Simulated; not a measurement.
The input, for the program:

```yaml
crystal:
  periodic: [false, false, false]
  atoms:
    - {symbol: N, position_ang: [0.000000, 0.000000, -0.265100]}
    - {symbol: Mg, position_ang: [0.000000, 0.000000, -2.146800]}
    - {symbol: H, position_ang: [0.000000, 0.000000, 2.411900]}
basis:
  gaussian: {orbitals: 6-31G}
magnetization: {spin_polarized: true, initial_magnetization: 2}
correlation: {method: ccsdt_q, electrons: all}
accuracy: high
output: {forces: true}
```

```sh
$ dft run in.yaml --threads 1 --pin off --events-out ev --progress --plain --max-ram 2393MiB
```

Output:

```
529 factors; integrals over basis functions are off by at most 4.3e-9 eV
mean field evaluation 1: about -6917.2533 eV, gradient 2.1e1 eV
mean field evaluation 2: about -6917.2956 eV, gradient 2.1e1 eV
mean field evaluation 4: about -6921.1999 eV, gradient 3.2e0 eV
mean field evaluation 8: about -6921.0422 eV, gradient 1.0e0 eV
mean field evaluation 16: about -6923.2411 eV, gradient 7.2e-3 eV
mean field evaluation 32: about -6923.5133 eV, gradient 1.1e-1 eV
mean field evaluation 64: about -6921.7110 eV, gradient 3.5e0 eV
mean field evaluation 96: about -6921.2466 eV, gradient 1.2e0 eV
mean field evaluation 128: about -6923.2040 eV, gradient 1.2e0 eV
mean field evaluation 160: about -6923.5135 eV, gradient 1.0e-8 eV
...
mean field evaluation 896: about -6919.1657 eV, gradient 5.9e-2 eV
mean field evaluation 928: about -6920.6519 eV, gradient 1.9e0 eV
mean field evaluation 960: about -6920.2557 eV, gradient 5.7e-1 eV
mean field evaluation 992: about -6920.1028 eV, gradient 1.3e0 eV
mean field evaluation 1024: about -6920.1936 eV, gradient 9.3e-1 eV
mean field evaluation 1056: about -6920.5270 eV, gradient 1.5e0 eV
mean field evaluation 1088: about -6920.7644 eV, gradient 1.4e1 eV
mean field evaluation 1120: about -6923.0836 eV, gradient 1.0e0 eV
mean field evaluation 1152: about -6923.0402 eV, gradient 4.6e-5 eV
mean field evaluation 1184: about -6921.9152 eV, gradient 4.9e-4 eV
mean field -6923.69015325 eV, -254.4409200861 hartree, gradient 1.3e-8 eV, S^2 3.021766; 21 other end points of the search recorded, 0 dependent functions left out
determinant -6923.69015325 eV, -254.4409200861 hartree, with singles and doubles -6925.88476141 eV, -254.5215704487 hartree
determinant -6923.51350674 eV, -254.4344284467 hartree, with singles and doubles -6925.62183687 eV, -254.5119081501 hartree
determinant -6923.24106895 eV, -254.4244165424 hartree, with singles and doubles -6925.52248008 eV, -254.5082568551 hartree
determinant -6923.04019419 eV, -254.4170345312 hartree, with singles and doubles -6925.17890247 eV, -254.4956306110 hartree
determinant -6922.66604432 eV, -254.4032847770 hartree, with singles and doubles -6925.08755464 eV, -254.4922736402 hartree
determinant -6922.38176741 eV, -254.3928377934 hartree, with singles and doubles -6925.12976039 eV, -254.4938246730 hartree
determinant -6921.91516077 eV, -254.3756903156 hartree, with singles and doubles -6924.35933396 eV, -254.4655120237 hartree
determinant -6921.06992063 eV, -254.3446283133 hartree, with singles and doubles -6925.46083533 eV, -254.5059914523 hartree
determinant -6921.02827732 eV, -254.3430979502 hartree, with singles and doubles -6923.78081561 eV, -254.4442518665 hartree
determinant -6920.92973834 eV, -254.3394767092 hartree, with singles and doubles -6923.45468757 eV, -254.4322668821 hartree
determinant -6920.42043241 eV, -254.3207600615 hartree, with singles and doubles -6922.45398786 eV, -254.3954918462 hartree
determinant -6923.69015325 eV, -254.4409200861 hartree, with singles and doubles -6925.88845059 eV, -254.5217060234 hartree
determinant -6923.51350674 eV, -254.4344284467 hartree, with singles and doubles -6925.65381994 eV, -254.5130835061 hartree
determinant -6923.24106895 eV, -254.4244165424 hartree, with singles and doubles -6925.59823490 eV, -254.5110407936 hartree
determinant -6921.06992063 eV, -254.3446283133 hartree, with singles and doubles -6925.52006621 eV, -254.5081681472 hartree
reference -6923.69015325 eV, -254.4409200861 hartree; 11, 9 occupied and 13, 15 virtual orbitals, 529 factors
Error: the run needs more than the 2.33 GiB of memory given, because the steps of its equations don't fit beside its arrays
refused for memory
```

The run gave no result to rely on (out of memory).

Ran on 1 thread of Arm Neoverse V1, shared host: 54 s wall, 0.82 GiB peak host memory.
